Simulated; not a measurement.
**Nudged elastic band run: BH5N**

The input (input.yaml):

```yaml
crystal:
  periodic: [false, false, false]
  atoms:
    - { symbol: B, position_ang: [0.088098, -0.03728, 0.79832] }
    - { symbol: H, position_ang: [-0.145704, -1.236905, 0.527002] }
    - { symbol: H, position_ang: [1.052801, 0.434649, 0.266934] }
    - { symbol: H, position_ang: [-1.01565, 0.27201, 0.297322] }
    - { symbol: "N", position_ang: [0.024971, 0.14409, 2.238159] }
    - { symbol: H, position_ang: [-0.735048, -0.205691, 2.806329] }
    - { symbol: H, position_ang: [0.730534, 0.629127, 2.775934] }
magnetization:
  spin_polarized: true
  initial_magnetization: 1
basis:
  gaussian: { orbitals: def2-mTZVP }
hamiltonian:
  xc: pbe0
  dispersion: d4
neb:
  order_check: false
  images: 7
  f_tol: 0.05
  max_iterations: 60
  final_atoms:
    - { symbol: B, position_ang: [-0.18261783, 0.21457138, 0.46338599] }
    - { symbol: H, position_ang: [0.5713427, -1.15808835, 1.98223185] }
    - { symbol: H, position_ang: [0.85598316, 0.23573535, -0.13444308] }
    - { symbol: H, position_ang: [-0.98536961, 1.10374115, 0.43001892] }
    - { symbol: "N", position_ang: [0.04307204, -0.28977008, 1.97260218] }
    - { symbol: H, position_ang: [-0.84880354, -0.47672823, 2.42286108] }
    - { symbol: H, position_ang: [0.54639507, 0.37053879, 2.57334304] }
  initial_path:
    images:
      - { positions_ang: [[0.088098, -0.03728, 0.79832], [-0.145704, -1.236905, 0.527002], [1.052801, 0.434649, 0.266934], [-1.01565, 0.27201, 0.297322], [0.024971, 0.14409, 2.238159], [-0.735048, -0.205691, 2.806329], [0.730534, 0.629127, 2.775934]] }
      - { positions_ang: [[0.06859024, -0.01765776, 0.5989022], [-0.10937383, -0.92807132, 0.75524532], [1.0476754, 0.30057143, 0.05233699], [-1.01261968, 0.25886538, 0.07381856], [0.016165, 0.09757428, 2.37845404], [-0.7073555, -0.34005976, 2.93081885], [0.69692036, 0.62877775, 2.92042405]] }
      - { positions_ang: [[0.04908248, 0.00196449, 0.3994844], [-0.07304365, -0.61923764, 0.98348864], [1.0425498, 0.16649386, -0.16226002], [-1.00958937, 0.24572077, -0.14968489], [0.007359, 0.05105855, 2.51874909], [-0.67966299, -0.47442853, 3.05530869], [0.66330673, 0.6284285, 3.0649141]] }
      - { positions_ang: [[0.02957471, 0.02158673, 0.2000666], [-0.03671348, -0.31040395, 1.21173196], [1.03742421, 0.03241629, -0.37685704], [-1.00655905, 0.23257615, -0.37318833], [-0.00144699, 0.00454283, 2.65904413], [-0.65197049, -0.60879729, 3.17979854], [0.62969309, 0.62807924, 3.20940414]] }
      - { positions_ang: [[0.01006695, 0.04120898, 0.00064879], [-0.00038331, -0.00157027, 1.43997528], [1.03229861, -0.10166128, -0.59145405], [-1.00352873, 0.21943153, -0.59669178], [-0.01025299, -0.04197289, 2.79933918], [-0.62427799, -0.74316606, 3.30428839], [0.59607946, 0.62772999, 3.35389419]] }
      - { positions_ang: [[-0.03810425, 0.08454958, 0.11633309], [0.1425482, -0.29069979, 1.57553942], [0.98821975, -0.01731212, -0.4772013], [-0.99898895, 0.44050894, -0.3400141], [0.00307827, -0.10392219, 2.59265493], [-0.68040937, -0.6765566, 3.08393156], [0.58365836, 0.56343219, 3.1587564]] }
      - { positions_ang: [[-0.08627544, 0.12789018, 0.23201739], [0.2854797, -0.57982931, 1.71110356], [0.94414089, 0.06703703, -0.36294856], [-0.99444917, 0.66158634, -0.08333643], [0.01640953, -0.16587149, 2.38597068], [-0.73654076, -0.60994714, 2.86357473], [0.57123726, 0.49913439, 2.96361862]] }
      - { positions_ang: [[-0.13444664, 0.17123078, 0.34770169], [0.4284112, -0.86895883, 1.84666771], [0.90006202, 0.15138619, -0.24869582], [-0.98990939, 0.88266375, 0.17334125], [0.02974079, -0.22782078, 2.17928643], [-0.79267215, -0.54333768, 2.64321791], [0.55881617, 0.43483659, 2.76848083]] }
      - { positions_ang: [[-0.18261783, 0.21457138, 0.46338599], [0.5713427, -1.15808835, 1.98223185], [0.85598316, 0.23573535, -0.13444308], [-0.98536961, 1.10374115, 0.43001892], [0.04307204, -0.28977008, 1.97260218], [-0.84880354, -0.47672823, 2.42286108], [0.54639507, 0.37053879, 2.57334304]] }
```

Launched with:

```bash
$ dft run input.yaml --threads 1 --pin off --max-ram 2048MiB --backend cpu --events-out ev --progress --plain --runs-dir out
```

Output, in part (warnings, iteration lines):

```
NEB end point (image 0): max|allowed force component| = 1.547e-2 eV/Å (the criterion of neb.relax_end_points is 1.000e-2)
NEB end point (image 8): max|allowed force component| = 1.552e-2 eV/Å (the criterion of neb.relax_end_points is 1.000e-2)
NEB iter   1: max|band force component| = 1.606e1 eV/Å  barrier→ = 5.4621 eV  barrier← = 5.1740 eV  Δτ_max = 0.2000 Å  (342 SCF iters)
NEB iter   2: max|band force component| = 3.457e0 eV/Å  barrier→ = 3.0651 eV  barrier← = 2.7770 eV  Δτ_max = 0.1893 Å  (241 SCF iters)
NEB iter   3: max|band force component| = 2.047e0 eV/Å  barrier→ = 3.0095 eV  barrier← = 2.7214 eV  Δτ_max = 0.2000 Å  (227 SCF iters)
NEB iter   4: max|band force component| = 2.233e0 eV/Å  barrier→ = 3.1036 eV  barrier← = 2.8155 eV  Δτ_max = 0.1026 Å  (231 SCF iters)
NEB iter   5: max|band force component| = 1.905e0 eV/Å  barrier→ = 2.9229 eV  barrier← = 2.6349 eV  Δτ_max = 0.2000 Å  (228 SCF iters)
NEB iter   6: max|band force component| = 1.459e0 eV/Å  barrier→ = 2.7906 eV  barrier← = 2.5025 eV  Δτ_max = 0.2000 Å  (232 SCF iters)
NEB iter   7: max|band force component| = 1.262e0 eV/Å  barrier→ = 2.7044 eV  barrier← = 2.4163 eV  Δτ_max = 0.1791 Å  (230 SCF iters)
NEB iter   8: max|band force component| = 1.808e0 eV/Å  barrier→ = 2.5307 eV  barrier← = 2.2426 eV  Δτ_max = 0.0984 Å  (234 SCF iters)
NEB iter   9: max|band force component| = 1.635e0 eV/Å  barrier→ = 2.5123 eV  barrier← = 2.2242 eV  Δτ_max = 0.0495 Å  (226 SCF iters)
NEB iter  10: max|band force component| = 7.447e-1 eV/Å  barrier→ = 2.4304 eV  barrier← = 2.1423 eV  Δτ_max = 0.0994 Å  (213 SCF iters)
NEB iter  11: max|band force component| = 1.153e0 eV/Å  barrier→ = 2.4711 eV  barrier← = 2.1830 eV  CI = image 4  Δτ_max = 0.0998 Å  (228 SCF iters)
NEB iter  12: max|band force component| = 1.095e0 eV/Å  barrier→ = 2.5054 eV  barrier← = 2.2173 eV  CI = image 4  Δτ_max = 0.1947 Å  (226 SCF iters)
NEB iter  13: max|band force component| = 1.018e0 eV/Å  barrier→ = 2.4093 eV  barrier← = 2.1212 eV  CI = image 4  Δτ_max = 0.1855 Å  (223 SCF iters)
NEB iter  14: max|band force component| = 1.085e0 eV/Å  barrier→ = 2.2932 eV  barrier← = 2.0051 eV  CI = image 4  Δτ_max = 0.0932 Å  (225 SCF iters)
NEB iter  15: max|band force component| = 1.061e0 eV/Å  barrier→ = 2.2618 eV  barrier← = 1.9737 eV  CI = image 4  Δτ_max = 0.1857 Å  (222 SCF iters)
NEB iter  16: max|band force component| = 6.323e-1 eV/Å  barrier→ = 2.2602 eV  barrier← = 1.9721 eV  CI = image 3  Δτ_max = 0.1888 Å  (229 SCF iters)
NEB iter  17: max|band force component| = 6.318e-1 eV/Å  barrier→ = 2.2613 eV  barrier← = 1.9732 eV  CI = image 3  Δτ_max = 0.0949 Å  (227 SCF iters)
NEB iter  18: max|band force component| = 7.196e-1 eV/Å  barrier→ = 2.2635 eV  barrier← = 1.9754 eV  CI = image 3  Δτ_max = 0.0473 Å  (226 SCF iters)
NEB iter  19: max|band force component| = 8.531e-1 eV/Å  barrier→ = 2.2686 eV  barrier← = 1.9805 eV  CI = image 3  Δτ_max = 0.0237 Å  (228 SCF iters)
NEB iter  20: max|band force component| = 5.748e-1 eV/Å  barrier→ = 2.2698 eV  barrier← = 1.9817 eV  CI = image 3  Δτ_max = 0.0237 Å  (216 SCF iters)
NEB iter  21: max|band force component| = 6.129e-1 eV/Å  barrier→ = 2.2709 eV  barrier← = 1.9828 eV  CI = image 3  Δτ_max = 0.0472 Å  (196 SCF iters)
NEB iter  22: max|band force component| = 5.845e-1 eV/Å  barrier→ = 2.2747 eV  barrier← = 1.9866 eV  CI = image 3  Δτ_max = 0.0942 Å  (225 SCF iters)
NEB iter  23: max|band force component| = 5.302e-1 eV/Å  barrier→ = 2.2839 eV  barrier← = 1.9959 eV  CI = image 3  Δτ_max = 0.1860 Å  (225 SCF iters)
NEB iter  24: max|band force component| = 5.944e-1 eV/Å  barrier→ = 2.3218 eV  barrier← = 2.0337 eV  CI = image 3  Δτ_max = 0.1893 Å  (224 SCF iters)
NEB iter  25: max|band force component| = 3.131e0 eV/Å  barrier→ = 2.3686 eV  barrier← = 2.0805 eV  CI = image 3  Δτ_max = 0.0944 Å  (222 SCF iters)
NEB iter  26: max|band force component| = 1.164e0 eV/Å  barrier→ = 2.4988 eV  barrier← = 2.2107 eV  CI = image 4  Δτ_max = 0.1968 Å  (224 SCF iters)
NEB iter  27: max|band force component| = 2.312e0 eV/Å  barrier→ = 2.6374 eV  barrier← = 2.3493 eV  CI = image 4  Δτ_max = 0.0955 Å  (227 SCF iters)
NEB iter  28: max|band force component| = 2.476e0 eV/Å  barrier→ = 2.6081 eV  barrier← = 2.3200 eV  CI = image 4  Δτ_max = 0.1911 Å  (223 SCF iters)
NEB iter  29: max|band force component| = 2.184e0 eV/Å  barrier→ = 2.4429 eV  barrier← = 2.1548 eV  CI = image 4  Δτ_max = 0.1990 Å  (224 SCF iters)
NEB iter  30: max|band force component| = 2.101e0 eV/Å  barrier→ = 2.6528 eV  barrier← = 2.3647 eV  CI = image 2  Δτ_max = 0.1010 Å  (221 SCF iters)
NEB iter  31: max|band force component| = 1.885e0 eV/Å  barrier→ = 2.5344 eV  barrier← = 2.2463 eV  CI = image 2  Δτ_max = 0.1006 Å  (222 SCF iters)
NEB iter  32: max|band force component| = 1.594e0 eV/Å  barrier→ = 2.3624 eV  barrier← = 2.0743 eV  CI = image 2  Δτ_max = 0.1001 Å  (221 SCF iters)
NEB iter  33: max|band force component| = 2.053e0 eV/Å  barrier→ = 2.2404 eV  barrier← = 1.9523 eV  CI = image 3  Δτ_max = 0.0999 Å  (223 SCF iters)
NEB iter  34: max|band force component| = 1.791e0 eV/Å  barrier→ = 2.2274 eV  barrier← = 1.9393 eV  CI = image 3  Δτ_max = 0.1015 Å  (229 SCF iters)
NEB iter  35: max|band force component| = 1.137e0 eV/Å  barrier→ = 2.2235 eV  barrier← = 1.9354 eV  CI = image 3  Δτ_max = 0.1994 Å  (230 SCF iters)
NEB iter  36: max|band force component| = 4.219e-1 eV/Å  barrier→ = 2.2353 eV  barrier← = 1.9473 eV  CI = image 3  Δτ_max = 0.2000 Å  (214 SCF iters)
NEB iter  37: max|band force component| = 1.854e0 eV/Å  barrier→ = 2.4959 eV  barrier← = 2.2078 eV  CI = image 2  Δτ_max = 0.1007 Å  (236 SCF iters)
NEB iter  38: max|band force component| = 1.848e0 eV/Å  barrier→ = 2.4291 eV  barrier← = 2.1410 eV  CI = image 2  Δτ_max = 0.1965 Å  (224 SCF iters)
NEB iter  39: max|band force component| = 1.765e0 eV/Å  barrier→ = 2.2647 eV  barrier← = 1.9766 eV  CI = image 3  Δτ_max = 0.2000 Å  (225 SCF iters)
NEB iter  40: max|band force component| = 1.185e0 eV/Å  barrier→ = 2.2451 eV  barrier← = 1.9570 eV  CI = image 3  Δτ_max = 0.2000 Å  (233 SCF iters)
NEB iter  41: max|band force component| = 3.442e-1 eV/Å  barrier→ = 2.2121 eV  barrier← = 1.9240 eV  CI = image 3  Δτ_max = 0.1997 Å  (233 SCF iters)
NEB iter  42: max|band force component| = 9.137e-1 eV/Å  barrier→ = 2.2204 eV  barrier← = 1.9323 eV  CI = image 3  Δτ_max = 0.1002 Å  (207 SCF iters)
NEB iter  43: max|band force component| = 1.834e0 eV/Å  barrier→ = 2.2084 eV  barrier← = 1.9203 eV  CI = image 3  Δτ_max = 0.0501 Å  (207 SCF iters)
NEB iter  44: max|band force component| = 1.207e0 eV/Å  barrier→ = 2.1958 eV  barrier← = 1.9077 eV  CI = image 3  Δτ_max = 0.0501 Å  (208 SCF iters)
NEB iter  45: max|band force component| = 7.651e-1 eV/Å  barrier→ = 2.1751 eV  barrier← = 1.8870 eV  CI = image 3  Δτ_max = 0.1006 Å  (215 SCF iters)
NEB iter  46: max|band force component| = 5.729e-1 eV/Å  barrier→ = 2.0885 eV  barrier← = 1.8004 eV  CI = image 3  Δτ_max = 0.1001 Å  (225 SCF iters)
NEB iter  47: max|band force component| = 2.141e0 eV/Å  barrier→ = 2.0451 eV  barrier← = 1.7570 eV  CI = image 5  Δτ_max = 0.0501 Å  (220 SCF iters)
NEB iter  48: max|band force component| = 1.460e0 eV/Å  barrier→ = 2.0479 eV  barrier← = 1.7598 eV  CI = image 5  Δτ_max = 0.0999 Å  (223 SCF iters)
NEB iter  49: max|band force component| = 7.444e-1 eV/Å  barrier→ = 2.2171 eV  barrier← = 1.9290 eV  CI = image 3  Δτ_max = 0.2000 Å  (220 SCF iters)
NEB iter  50: max|band force component| = 1.786e0 eV/Å  barrier→ = 2.0491 eV  barrier← = 1.7610 eV  CI = image 5  Δτ_max = 0.1000 Å  (220 SCF iters)
NEB iter  51: max|band force component| = 1.254e0 eV/Å  barrier→ = 2.1449 eV  barrier← = 1.8568 eV  CI = image 3  Δτ_max = 0.2000 Å  (223 SCF iters)
NEB iter  52: max|band force component| = 1.724e0 eV/Å  barrier→ = 2.0527 eV  barrier← = 1.7646 eV  CI = image 5  Δτ_max = 0.1999 Å  (222 SCF iters)
NEB iter  53: max|band force component| = 1.465e0 eV/Å  barrier→ = 2.2781 eV  barrier← = 1.9900 eV  CI = image 3  Δτ_max = 0.2000 Å  (223 SCF iters)
NEB iter  54: max|band force component| = 1.977e0 eV/Å  barrier→ = 2.0637 eV  barrier← = 1.7756 eV  CI = image 5  Δτ_max = 0.1023 Å  (218 SCF iters)
NEB iter  55: max|band force component| = 1.790e0 eV/Å  barrier→ = 2.0675 eV  barrier← = 1.7794 eV  CI = image 5  Δτ_max = 0.1008 Å  (218 SCF iters)
NEB iter  56: max|band force component| = 4.493e0 eV/Å  barrier→ = 2.0630 eV  barrier← = 1.7749 eV  CI = image 5  Δτ_max = 0.0502 Å  (218 SCF iters)
NEB iter  57: max|band force component| = 2.278e0 eV/Å  barrier→ = 2.0554 eV  barrier← = 1.7673 eV  CI = image 5  Δτ_max = 0.0907 Å  (223 SCF iters)
NEB iter  58: max|band force component| = 1.313e0 eV/Å  barrier→ = 2.0480 eV  barrier← = 1.7599 eV  CI = image 5  Δτ_max = 0.1982 Å  (223 SCF iters)
NEB iter  59: max|band force component| = 1.352e0 eV/Å  barrier→ = 2.0523 eV  barrier← = 1.7642 eV  CI = image 5  Δτ_max = 0.0997 Å  (228 SCF iters)
NEB iter  60: max|band force component| = 1.558e0 eV/Å  barrier→ = 2.0470 eV  barrier← = 1.7589 eV  CI = image 5  Δτ_max = 0.0512 Å  (216 SCF iters)
Error: NEB band did not converge after 60 iterations: max|band force component| = 1.56e0 eV/Å (threshold 5.0e-2); raise `neb.max_iterations` in a new run, which can start from the last band evaluated (`neb.initial_path`, with `crystal.atoms` and `neb.final_atoms` set to its first and last images), …
```

It did not converge within its limit. The band didn't meet its force threshold, so its energies are provisional: the largest band force was still 1.56 eV/Å, and over the last iterations the top stayed at 2.05 eV.

Final band (atoms are numbered from 1 in the order of the input):

```json
{"image": "0", "path coordinate (Å)": "0.00", "energy (eV)": "0.00", "B1–H2 (Å)": "1.25", "H2–N5 (Å)": "2.21"}
{"image": "1", "path coordinate (Å)": "0.77", "energy (eV)": "0.15", "B1–H2 (Å)": "1.30", "H2–N5 (Å)": "1.86"}
{"image": "2", "path coordinate (Å)": "1.55", "energy (eV)": "1.15", "B1–H2 (Å)": "1.56", "H2–N5 (Å)": "1.13"}
{"image": "3", "path coordinate (Å)": "2.42", "energy (eV)": "1.62", "B1–H2 (Å)": "2.30", "H2–N5 (Å)": "1.05"}
{"image": "4", "path coordinate (Å)": "3.30", "energy (eV)": "1.91", "B1–H2 (Å)": "2.71", "H2–N5 (Å)": "1.01"}
{"image": "5", "path coordinate (Å)": "4.18", "energy (eV)": "2.05", "B1–H2 (Å)": "2.60", "H2–N5 (Å)": "1.02"}
{"image": "6", "path coordinate (Å)": "5.23", "energy (eV)": "1.82", "B1–H2 (Å)": "2.70", "H2–N5 (Å)": "1.01"}
{"image": "7", "path coordinate (Å)": "6.28", "energy (eV)": "0.90", "B1–H2 (Å)": "2.28", "H2–N5 (Å)": "1.01"}
{"image": "8", "path coordinate (Å)": "7.34", "energy (eV)": "0.29", "B1–H2 (Å)": "2.18", "H2–N5 (Å)": "1.02"}
```

Run time: 12 min on 1 thread of Arm Neoverse V1, on a shared host, peak memory 0.11 GiB.
